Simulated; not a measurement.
Results of r²SCAN (PAW) for rock-salt MgSe.

Settings: plane-wave cutoff 560 eV, 10×10×10 k mesh, Fermi–Dirac smearing 0.01 eV, scalar-relativistic PAW data made under PBE.

Cell (relaxed at this level):

```cif
data_MgSe
_chemical_formula_sum 'Mg1 Se1'
_space_group_name_H-M_alt 'P 1'
_space_group_IT_number 1
_cell_length_a 3.86931
_cell_length_b 3.86931
_cell_length_c 3.86931
_cell_angle_alpha 60.000
_cell_angle_beta 60.000
_cell_angle_gamma 60.000
loop_
_space_group_symop_operation_xyz
  'x, y, z'
loop_
_atom_site_label
_atom_site_type_symbol
_atom_site_fract_x
_atom_site_fract_y
_atom_site_fract_z
_atom_site_occupancy
Mg1 Mg 0.00000 0.00000 0.00000 1
Se1 Se 0.50000 0.50000 0.50000 1
```

Task: Give the computed bulk modulus B0, pressure derivative B′ of the bulk modulus, band gap, width of the whole s-p valence band and smallest direct gap on the k points sampled.

Result: 
- bulk modulus B0 = 66.2 GPa
- pressure derivative B′ of the bulk modulus = 4.1
- band gap = 2.48 eV (indirect)
- width of the whole s-p valence band = 13.32 eV
- smallest direct gap on the k points sampled = 3.44 eV

Spin–orbit coupling is not included.

The computed numbers hold no vibrational or temperature effects.

The program is a code for electronic structure.
